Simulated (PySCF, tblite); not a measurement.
# C₄H₄N₂: deprotonation, part 3 of 3

tblite 0.8.0 and PySCF 2.14.0. Atoms count from 0. The steps go on from the part before.

## Step 19: Single point (C4H3N2−): PBE0-D3(BJ)/def2-SVP

Geometry: PBE0-D3(BJ)/ma-def2-SVP.

The job: settings as JSON, then the geometry in Å.

```
{"job": {"kind": "sp", "xc": "PBE0", "basis": "def2-SVP", "d3": "d3bj", "grid": 2}, "charge": -1, "multiplicity": 1}
N     -2.606193     0.356405    -1.026580
C     -1.719191     0.222893    -0.254984
C     -0.694981     0.020616     0.655937
C      0.546647    -0.714528     0.241416
C      1.656939     0.127358    -0.252299
N      2.526207     0.817097    -0.598138
H     -0.621002     0.702515     1.507979
H      0.980065    -1.320036     1.062940
H      0.315051    -1.433040    -0.563990
```

Output:

```text
coarse grid: 8328 points
cycle   1  E = -263.0736316808  dE =  6.470e-01  |g| = 5.998e-01  |ddm| = 3.566e+00
cycle   2  E = -262.8620272220  dE =  2.116e-01  |g| = 1.148e+00  |ddm| = 1.907e+00
cycle   3  E = -263.1563590236  dE = -2.943e-01  |g| = 2.203e-01  |ddm| = 1.192e+00
cycle   4  E = -263.1686276795  dE = -1.227e-02  |g| = 4.268e-02  |ddm| = 2.651e-01
cycle   5  E = -263.1690162163  dE = -3.885e-04  |g| = 1.645e-02  |ddm| = 6.067e-02
cycle   6  E = -263.1690784401  dE = -6.222e-05  |g| = 6.128e-03  |ddm| = 2.246e-02
cycle   7  E = -263.1690862396  dE = -7.799e-06  |g| = 2.316e-03  |ddm| = 6.898e-03
final grid: 82936 points
cycle   8  E = -263.2028701030  dE = -8.999e-06  |g| = 6.815e-03  |ddm| = 2.145e-02
cycle   9  E = -263.2028495619  dE =  2.054e-05  |g| = 1.187e-02  |ddm| = 1.600e-02
cycle  10  E = -263.2028803426  dE = -3.078e-05  |g| = 2.370e-03  |ddm| = 1.017e-02
cycle  11  E = -263.2028816204  dE = -1.278e-06  |g| = 2.989e-04  |ddm| = 2.085e-03
cycle  12  E = -263.2028816408  dE = -2.046e-08  |g| = 8.542e-05  |ddm| = 3.360e-04
cycle  13  E = -263.2028816416  dE = -7.675e-10  |g| = 6.233e-05  |ddm| = 1.220e-04
converged SCF energy = -263.2028816416
```

Run time: 2.8 s. Hardware: 1 thread of Arm Neoverse V1, shared host.

## Step 20: Deprotonation: PBE0-D3(BJ)/def2-SVP

This step combines the energies above: geometries from PBE0-D3(BJ)/ma-def2-SVP, zero-point and thermal terms from PBE0-D3(BJ)/ma-def2-SVP.

The job: settings as JSON, then the geometry in Å.

```
{"job": {"kind": "ac", "geom": {"xc": "PBE0", "basis": "ma-def2-SVP", "d3": "d3bj", "grid": 1}, "hess": 1, "level": {"xc": "PBE0", "basis": "def2-SVP", "d3": "d3bj"}}, "charge": 0, "multiplicity": 1}
N     -2.944170    -0.388399    -0.193109
C     -1.874863     0.045326    -0.113625
C     -0.517786     0.566806    -0.014967
C      0.521885    -0.564605     0.006500
C      1.879079    -0.043272     0.104148
N      2.948631     0.390081     0.182344
H     -0.335472     1.240060    -0.866934
H     -0.439971     1.177797     0.897714
H      0.339932    -1.237531     0.858802
H      0.443618    -1.175937    -0.905919
```

Output (the driver's rows laid out field by field):

```text
deprotonation site by site, PBE0-D3(BJ)/def2-SVP // PBE0-D3(BJ)/ma-def2-SVP

row 1
  formula                 C4H3N2
  charge                  -1
  multiplicity            1
  smiles                  N#CCC=C=[N-]
  kept                    yes
  pieces                  1
  point_group             C1
  atom                    2
  element                 C
  electronic              1553.26
  enthalpy                1520.75
  free_energy             1485.94
  share_gas               1.0
```

It took 5.9 s on 1 thread of Arm Neoverse V1, shared host.

Energy needed to remove a proton (kJ/mol, gas phase, 298 K for the thermal columns):

```csv
site,product,electronic,enthalpy,free energy
C2,N#CCC=C=[N-],1553.3,1520.8,1485.9
```

## Step 21: Single point (C4H4N2): PBE0-D3(BJ)/def2-SVPD

Geometry: PBE0-D3(BJ)/ma-def2-SVP.

Settings changed since step 20:

```diff
@@ -1,2 +1,2 @@
-{"job": {"kind": "ac", "geom": {"xc": "PBE0", "basis": "ma-def2-SVP", "d3": "d3bj", "grid": 1}, "hess": 1, "level": {"xc": "PBE0", "basis": "def2-SVP", "d3": "d3bj"}}, "charge": 0, "multiplicity": 1}
+{"job": {"kind": "sp", "xc": "PBE0", "basis": "def2-SVPD", "d3": "d3bj", "grid": 2}, "charge": 0, "multiplicity": 1}
 N     -2.944170    -0.388399    -0.193109
```

Output:

```text
coarse grid: 8952 points
cycle   1  E = -263.6969000059  dE =  6.849e-01  |g| = 5.393e-01  |ddm| = 4.116e+00
cycle   2  E = -263.3590137979  dE =  3.379e-01  |g| = 1.340e+00  |ddm| = 2.135e+00
cycle   3  E = -263.7726835102  dE = -4.137e-01  |g| = 5.265e-02  |ddm| = 1.543e+00
cycle   4  E = -263.7732370168  dE = -5.535e-04  |g| = 2.711e-02  |ddm| = 1.331e-01
cycle   5  E = -263.7734236084  dE = -1.866e-04  |g| = 4.788e-03  |ddm| = 4.317e-02
cycle   6  E = -263.7734290298  dE = -5.421e-06  |g| = 1.010e-03  |ddm| = 8.264e-03
final grid: 88304 points
cycle   7  E = -263.8063996520  dE = -1.902e-05  |g| = 5.264e-03  |ddm| = 5.866e-02
cycle   8  E = -263.8063995559  dE =  9.616e-08  |g| = 5.370e-03  |ddm| = 1.578e-02
cycle   9  E = -263.8064067451  dE = -7.189e-06  |g| = 6.355e-04  |ddm| = 7.333e-03
cycle  10  E = -263.8064068145  dE = -6.945e-08  |g| = 3.610e-04  |ddm| = 1.152e-03
cycle  11  E = -263.8064068423  dE = -2.776e-08  |g| = 5.084e-05  |ddm| = 3.891e-04
cycle  12  E = -263.8064068429  dE = -6.196e-10  |g| = 7.276e-06  |ddm| = 7.529e-05
converged SCF energy = -263.8064068429
```

It took 5.9 s on 1 thread of Arm Neoverse V1, shared host.

## Step 22: Single point (C4H3N2−): PBE0-D3(BJ)/def2-SVPD

Geometry: PBE0-D3(BJ)/ma-def2-SVP.

The job: settings as JSON, then the geometry in Å.

```
{"job": {"kind": "sp", "xc": "PBE0", "basis": "def2-SVPD", "d3": "d3bj", "grid": 2}, "charge": -1, "multiplicity": 1}
N     -2.606193     0.356405    -1.026580
C     -1.719191     0.222893    -0.254984
C     -0.694981     0.020616     0.655937
C      0.546647    -0.714528     0.241416
C      1.656939     0.127358    -0.252299
N      2.526207     0.817097    -0.598138
H     -0.621002     0.702515     1.507979
H      0.980065    -1.320036     1.062940
H      0.315051    -1.433040    -0.563990
```

Output:

```text
coarse grid: 8328 points
cycle   1  E = -263.0967964263  dE =  6.305e-01  |g| = 5.782e-01  |ddm| = 4.074e+00
cycle   2  E = -262.8910161883  dE =  2.058e-01  |g| = 1.129e+00  |ddm| = 3.527e+00
cycle   3  E = -263.1791201779  dE = -2.881e-01  |g| = 2.126e-01  |ddm| = 2.007e+00
cycle   4  E = -263.1906005150  dE = -1.148e-02  |g| = 4.376e-02  |ddm| = 4.880e-01
cycle   5  E = -263.1910079822  dE = -4.075e-04  |g| = 1.657e-02  |ddm| = 9.610e-02
cycle   6  E = -263.1910675546  dE = -5.957e-05  |g| = 7.007e-03  |ddm| = 3.008e-02
cycle   7  E = -263.1910780760  dE = -1.052e-05  |g| = 2.034e-03  |ddm| = 1.135e-02
cycle   8  E = -263.1910789751  dE = -8.990e-07  |g| = 4.641e-04  |ddm| = 4.284e-03
final grid: 82936 points
cycle   9  E = -263.2247015568  dE = -1.448e-05  |g| = 4.785e-03  |ddm| = 6.585e-02
cycle  10  E = -263.2247011005  dE =  4.563e-07  |g| = 5.119e-03  |ddm| = 2.674e-02
cycle  11  E = -263.2247077997  dE = -6.699e-06  |g| = 9.052e-04  |ddm| = 1.108e-02
cycle  12  E = -263.2247079722  dE = -1.725e-07  |g| = 2.800e-04  |ddm| = 1.303e-03
cycle  13  E = -263.2247079889  dE = -1.660e-08  |g| = 7.441e-05  |ddm| = 4.988e-04
cycle  14  E = -263.2247079901  dE = -1.214e-09  |g| = 2.933e-05  |ddm| = 2.235e-04
converged SCF energy = -263.2247079901
```

It took 5.1 s on 1 thread of Arm Neoverse V1, shared host.

## Step 23: Deprotonation: PBE0-D3(BJ)/def2-SVPD

This step combines the energies above: geometries from PBE0-D3(BJ)/ma-def2-SVP, zero-point and thermal terms from PBE0-D3(BJ)/ma-def2-SVP.

The job: settings as JSON, then the geometry in Å.

```
{"job": {"kind": "ac", "geom": {"xc": "PBE0", "basis": "ma-def2-SVP", "d3": "d3bj", "grid": 1}, "hess": 1, "level": {"xc": "PBE0", "basis": "def2-SVPD", "d3": "d3bj"}}, "charge": 0, "multiplicity": 1}
N     -2.944170    -0.388399    -0.193109
C     -1.874863     0.045326    -0.113625
C     -0.517786     0.566806    -0.014967
C      0.521885    -0.564605     0.006500
C      1.879079    -0.043272     0.104148
N      2.948631     0.390081     0.182344
H     -0.335472     1.240060    -0.866934
H     -0.439971     1.177797     0.897714
H      0.339932    -1.237531     0.858802
H      0.443618    -1.175937    -0.905919
```

Output (the driver's rows laid out field by field):

```text
deprotonation site by site, PBE0-D3(BJ)/def2-SVPD // PBE0-D3(BJ)/ma-def2-SVP

row 1
  formula                 C4H3N2
  charge                  -1
  multiplicity            1
  smiles                  N#CCC=C=[N-]
  kept                    yes
  pieces                  1
  point_group             C1
  atom                    2
  element                 C
  electronic              1527.25
  enthalpy                1494.74
  free_energy             1459.93
  share_gas               1.0
```

Wall time 11 s (1 thread of Arm Neoverse V1, shared host).

Energy needed to remove a proton (kJ/mol, gas phase, 298 K for the thermal columns):

```csv
site,product,electronic,enthalpy,free energy
C2,N#CCC=C=[N-],1527.2,1494.7,1459.9
```

## Step 24: Single point (C₄H₄N₂): PBE0-D3(BJ)/def2-SV(P)

Geometry: PBE0-D3(BJ)/ma-def2-SVP.

Settings changed since step 23:

```diff
@@ -1,2 +1,2 @@
-{"job": {"kind": "ac", "geom": {"xc": "PBE0", "basis": "ma-def2-SVP", "d3": "d3bj", "grid": 1}, "hess": 1, "level": {"xc": "PBE0", "basis": "def2-SVPD", "d3": "d3bj"}}, "charge": 0, "multiplicity": 1}
+{"job": {"kind": "sp", "xc": "PBE0", "basis": "def2-SV(P)", "d3": "d3bj", "grid": 2}, "charge": 0, "multiplicity": 1}
 N     -2.944170    -0.388399    -0.193109
```

Output:

```text
coarse grid: 8952 points
cycle   1  E = -263.6694339010  dE =  7.100e-01  |g| = 5.630e-01  |ddm| = 3.645e+00
cycle   2  E = -263.3134402752  dE =  3.560e-01  |g| = 1.373e+00  |ddm| = 1.740e+00
cycle   3  E = -263.7514976925  dE = -4.381e-01  |g| = 5.440e-02  |ddm| = 1.196e+00
cycle   4  E = -263.7521282085  dE = -6.305e-04  |g| = 2.691e-02  |ddm| = 1.076e-01
cycle   5  E = -263.7523105040  dE = -1.823e-04  |g| = 5.468e-03  |ddm| = 3.099e-02
cycle   6  E = -263.7523177545  dE = -7.251e-06  |g| = 8.892e-04  |ddm| = 6.598e-03
final grid: 88304 points
cycle   7  E = -263.7851236520  dE = -1.332e-05  |g| = 5.181e-03  |ddm| = 2.550e-02
cycle   8  E = -263.7851234611  dE =  1.909e-07  |g| = 5.334e-03  |ddm| = 1.071e-02
cycle   9  E = -263.7851305072  dE = -7.046e-06  |g| = 1.117e-03  |ddm| = 5.192e-03
cycle  10  E = -263.7851307630  dE = -2.557e-07  |g| = 3.651e-04  |ddm| = 1.151e-03
cycle  11  E = -263.7851307925  dE = -2.957e-08  |g| = 2.642e-05  |ddm| = 2.834e-04
cycle  12  E = -263.7851307927  dE = -1.774e-10  |g| = 5.354e-06  |ddm| = 4.496e-05
converged SCF energy = -263.7851307927
```

Run time: 2.7 s. Hardware: 1 thread of Arm Neoverse V1, shared host.

## Step 25: Single point (C4H3N2−): PBE0-D3(BJ)/def2-SV(P)

Geometry: PBE0-D3(BJ)/ma-def2-SVP.

The job: settings as JSON, then the geometry in Å.

```
{"job": {"kind": "sp", "xc": "PBE0", "basis": "def2-SV(P)", "d3": "d3bj", "grid": 2}, "charge": -1, "multiplicity": 1}
N     -2.606193     0.356405    -1.026580
C     -1.719191     0.222893    -0.254984
C     -0.694981     0.020616     0.655937
C      0.546647    -0.714528     0.241416
C      1.656939     0.127358    -0.252299
N      2.526207     0.817097    -0.598138
H     -0.621002     0.702515     1.507979
H      0.980065    -1.320036     1.062940
H      0.315051    -1.433040    -0.563990
```

Output:

```text
coarse grid: 8328 points
cycle   1  E = -263.0660748822  dE =  6.568e-01  |g| = 6.007e-01  |ddm| = 3.570e+00
cycle   2  E = -262.8566630360  dE =  2.094e-01  |g| = 1.144e+00  |ddm| = 1.965e+00
cycle   3  E = -263.1489710207  dE = -2.923e-01  |g| = 2.228e-01  |ddm| = 1.223e+00
cycle   4  E = -263.1614874228  dE = -1.252e-02  |g| = 4.241e-02  |ddm| = 2.732e-01
cycle   5  E = -263.1618721539  dE = -3.847e-04  |g| = 1.642e-02  |ddm| = 6.209e-02
cycle   6  E = -263.1619348027  dE = -6.265e-05  |g| = 5.973e-03  |ddm| = 2.290e-02
cycle   7  E = -263.1619421720  dE = -7.369e-06  |g| = 2.286e-03  |ddm| = 6.816e-03
final grid: 82936 points
cycle   8  E = -263.1956003822  dE = -6.708e-06  |g| = 6.790e-03  |ddm| = 2.074e-02
cycle   9  E = -263.1955801900  dE =  2.019e-05  |g| = 1.180e-02  |ddm| = 1.613e-02
cycle  10  E = -263.1956105671  dE = -3.038e-05  |g| = 2.362e-03  |ddm| = 1.012e-02
cycle  11  E = -263.1956118410  dE = -1.274e-06  |g| = 2.958e-04  |ddm| = 2.125e-03
cycle  12  E = -263.1956118614  dE = -2.043e-08  |g| = 7.711e-05  |ddm| = 3.391e-04
cycle  13  E = -263.1956118620  dE = -6.352e-10  |g| = 5.598e-05  |ddm| = 1.112e-04
converged SCF energy = -263.1956118620
```

It took 2.4 s on 1 thread of Arm Neoverse V1, shared host.

## Step 26: Deprotonation: PBE0-D3(BJ)/def2-SV(P)

This step combines the energies above: geometries from PBE0-D3(BJ)/ma-def2-SVP, zero-point and thermal terms from PBE0-D3(BJ)/ma-def2-SVP.

The job: settings as JSON, then the geometry in Å.

```
{"job": {"kind": "ac", "geom": {"xc": "PBE0", "basis": "ma-def2-SVP", "d3": "d3bj", "grid": 1}, "hess": 1, "level": {"xc": "PBE0", "basis": "def2-SV(P)", "d3": "d3bj"}}, "charge": 0, "multiplicity": 1}
N     -2.944170    -0.388399    -0.193109
C     -1.874863     0.045326    -0.113625
C     -0.517786     0.566806    -0.014967
C      0.521885    -0.564605     0.006500
C      1.879079    -0.043272     0.104148
N      2.948631     0.390081     0.182344
H     -0.335472     1.240060    -0.866934
H     -0.439971     1.177797     0.897714
H      0.339932    -1.237531     0.858802
H      0.443618    -1.175937    -0.905919
```

Output (the driver's rows laid out field by field):

```text
deprotonation site by site, PBE0-D3(BJ)/def2-SV(P) // PBE0-D3(BJ)/ma-def2-SVP

row 1
  formula                 C4H3N2
  charge                  -1
  multiplicity            1
  smiles                  N#CCC=C=[N-]
  kept                    yes
  pieces                  1
  point_group             C1
  atom                    2
  element                 C
  electronic              1547.78
  enthalpy                1515.27
  free_energy             1480.46
  share_gas               1.0
```

Run time: 5.2 s. Hardware: 1 thread of Arm Neoverse V1, shared host.

Energy needed to remove a proton (kJ/mol, gas phase, 298 K for the thermal columns):

```csv
site,product,electronic,enthalpy,free energy
C2,N#CCC=C=[N-],1547.8,1515.3,1480.5
```

## Step 27: Outcome

What follows sums up all 3 parts.

| quantity | value |
| --- | --- |
| strongest single infrared mode (GFN2-xTB) | 2418 cm⁻¹, 363 km/mol |
| zero-point energy (GFN2-xTB) | 44.9 kcal/mol |
| point group | C2h |
| rotational constants (main isotopes) | 25.77, 1.48, 1.43 GHz |
| ΔH of deprotonation, C2 (PBE0-D3(BJ)/ma-def2-TZVP) | 1492.9 kJ/mol |
| ΔH of deprotonation, C2 (M06-2X/ma-def2-TZVP) | 1488.6 kJ/mol |
| ΔH of deprotonation, C2 (PBE0-D3(BJ)/def2-SVP) | 1520.8 kJ/mol |
| ΔH of deprotonation, C2 (PBE0-D3(BJ)/def2-SVPD) | 1494.7 kJ/mol |
| ΔH of deprotonation, C2 (PBE0-D3(BJ)/def2-SV(P)) | 1515.3 kJ/mol |

In words: All 24 modes are real, so the xTB geometry is a minimum. Unscaled tight-binding wavenumbers are off by several per cent, some by more. Its intensities can rank the bands wrongly. The optimisation took 3 steps and gained 0.048 eV; among the close pairs (by a distance rule), C1–C2 changed most, from 1.442 to 1.457 Å (PBE0/ma-def2-SVP). The ΔH of deprotonation at C2 is 1492.9 kJ/mol at PBE0-D3(BJ)/ma-def2-TZVP; zero-point and thermal terms move it by -32.5 kJ/mol from the electronic value. def2-SVP has no diffuse functions, so free anions lie too high and their energies here are off. def2-SV(P) has no diffuse functions, so free anions lie too high and their energies here are off.

The anion's highest level is positive in at least one run, so there the basis alone may hold the extra electron.
